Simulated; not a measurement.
The input, for the program:

```yaml
crystal:
  periodic: [false, false, false]
  atoms:
    - {symbol: Ti, position_ang: [0.000000, 0.000000, 0.000000]}
    - {symbol: H, position_ang: [0.000000, 0.000000, -2.778490]}
    - {symbol: H, position_ang: [0.000000, 0.000000, 2.778490]}
basis:
  gaussian: {orbitals: aug-cc-pVTZ}
correlation: {method: fci, electrons: all}
accuracy: high
output: {forces: true}
```

```sh
$ dft run in.yaml --threads 1 --pin off --events-out ev --progress --plain --max-ram 2393MiB
```

(1) One thing in this input was set wrong on purpose, beside settings that are merely unusual. What is the gravest fault, and what does the program do?

Answers

(1) Too large for memory. How the run ends: out of memory.
```
2012 factors; integrals over basis functions are off by at most 4.2e-9 eV
mean field evaluation 1: about -23096.9244 eV, gradient 4.2e1 eV
mean field evaluation 2: about -23096.9255 eV, gradient 4.2e1 eV
mean field evaluation 4: about -23109.2394 eV, gradient 1.7e1 eV
mean field evaluation 8: about -23111.5962 eV, gradient 4.0e-1 eV
mean field evaluation 16: about -23111.5961 eV, gradient 4.8e-4 eV
mean field evaluation 32: about -23112.4681 eV, gradient 5.6e-7 eV
mean field evaluation 64: about -23103.1589 eV, gradient 2.8e0 eV
mean field evaluation 96: about -23112.4685 eV, gradient 5.2e-1 eV
mean field evaluation 128: about -23111.5961 eV, gradient 1.1e-7 eV
mean field evaluation 160: about -23112.4689 eV, gradient 7.3e-2 eV
mean field -23112.46814954 eV, -849.3675383019 hartree, gradient 2.5e-8 eV, S^2 0.000000; 12 other end points of the search recorded, 0 dependent functions left out; unrestricted orbitals would lower it
mean field evaluation 192: about -23113.8867 eV, gradient 8.8e-1 eV
unrestricted determinant -23113.89163652 eV, -849.4198504838 hartree, S^2 1.7153
reference -23112.46814954 eV, -849.3675383019 hartree; 12, 12 occupied and 127, 127 virtual orbitals, 2012 factors
Error: with the densities for the forces the run needs 30.10 GiB of the host's memory, and 2.33 GiB are given
refused for memory
```

Time and hardware: a run of the calculation behind this (3 atoms in its input) lasted 47 s of wall time on one thread of Arm Neoverse V2. The machine was shared, and the program was a development build.
